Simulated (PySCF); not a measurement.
**`InChI=1S/C4H11P/c1-4-5(2)3/h4H2,1-3H3/p+1`, charge +1**

Molfile (atoms numbered from 1):
```
C4H12P
     RDKit          3D

 17 16  0  0  0  0  0  0  0  0999 V2000
    2.0144   -0.9766   -0.0345 C   0  0  0  0  0  0  0  0  0  0  0  0
    1.1730    0.1613    0.5403 C   0  0  0  0  0  0  0  0  0  0  0  0
   -0.3837    0.3691   -0.3734 P   0  0  0  0  0  0  0  0  0  0  0  0
   -1.3909   -1.1269   -0.3564 C   0  0  0  0  0  0  0  0  0  0  0  0
   -1.3304    1.7716    0.2516 C   0  0  0  0  0  0  0  0  0  0  0  0
    2.1873   -0.8366   -1.0999 H   0  0  0  0  0  0  0  0  0  0  0  0
    1.5357   -1.9407    0.1177 H   0  0  0  0  0  0  0  0  0  0  0  0
    2.9813   -1.0034    0.4610 H   0  0  0  0  0  0  0  0  0  0  0  0
    1.7170    1.1096    0.4857 H   0  0  0  0  0  0  0  0  0  0  0  0
    0.9279   -0.0244    1.5912 H   0  0  0  0  0  0  0  0  0  0  0  0
   -0.0571    0.6298   -1.6886 H   0  0  0  0  0  0  0  0  0  0  0  0
   -0.8616   -1.9470   -0.8403 H   0  0  0  0  0  0  0  0  0  0  0  0
   -2.3256   -0.9440   -0.8865 H   0  0  0  0  0  0  0  0  0  0  0  0
   -1.6150   -1.4026    0.6752 H   0  0  0  0  0  0  0  0  0  0  0  0
   -1.6321    1.5765    1.2818 H   0  0  0  0  0  0  0  0  0  0  0  0
   -0.7250    2.6774    0.2226 H   0  0  0  0  0  0  0  0  0  0  0  0
   -2.2226    1.9188   -0.3575 H   0  0  0  0  0  0  0  0  0  0  0  0
  1  2  1  0
  2  3  1  0
  3  4  1  0
  3  5  1  0
  1  6  1  0
  1  7  1  0
  1  8  1  0
  2  9  1  0
  2 10  1  0
  3 11  1  0
  4 12  1  0
  4 13  1  0
  4 14  1  0
  5 15  1  0
  5 16  1  0
  5 17  1  0
M  CHG  1   3   1
M  END
```

Computed with GIAO BHandHLYP/pcSseg-1 magnetisability, rotational g tensor and spin-rotation constants, non-relativistic, gas phase in PySCF. Geometry: GFN2-xTB.

For an ion the centre-of-mass motion in the field is neglected.

(1) Give the nuclear spin-rotation constants along the inertial axes (H = +C I·J) beside the isotropic shieldings.

(2) How do the rotational constants and the g tensor change when H6, H7, H8, H9, H10, H11, H12, H13, H14, H15, H16, H17 are replaced by deuterium?

## Answers

(1) Rotational constants 5.5043, 2.6605, 2.0107 GHz. A star marks the isotopologue with that one atom substituted, in its own axes.
```csv
atom,isotope,Caa (kHz),Cbb (kHz),Ccc (kHz),mean (kHz),σ (ppm)
P3,31P,7.988,4.097,3.265,5.117,333.0
H6,1H,-0.629,-0.353,-0.008,-0.330,30.7
H7,1H,-0.641,-0.055,-0.222,-0.306,30.5
H8,1H,-0.153,-0.240,-0.227,-0.206,29.6
H9,1H,-0.662,-0.017,-0.237,-0.305,29.5
H10,1H,-0.670,-0.355,0.014,-0.337,29.7
H11,1H,-0.671,-0.340,0.083,-0.309,26.6
H12,1H,-0.326,-0.192,-0.237,-0.252,29.6
H13,1H,-0.210,-0.253,-0.242,-0.235,29.8
H14,1H,-0.746,-0.311,-0.011,-0.356,30.1
H15,1H,-0.659,-0.347,-0.008,-0.338,29.9
H16,1H,-0.662,-0.026,-0.245,-0.311,29.8
H17,1H,-0.171,-0.290,-0.225,-0.229,29.8
C1,13C*,0.696,0.334,0.237,0.422,177.3
C2,13C*,0.751,0.363,0.286,0.467,167.3
C4,13C*,0.628,0.321,0.219,0.390,182.4
```
For the geometry as given, no vibrational averaging.

(2) Constants 4.0406, 2.0884, 1.5955 GHz; g 0.0251, 0.0145, 0.0122, against 0.0341, 0.0185, 0.0154 before.

Cost: the PySCF run behind this (17 atoms in its input) took 27 s on one thread of Intel Xeon Platinum 8488C, with a peak memory of 0.75 GiB. The host was shared with other jobs.
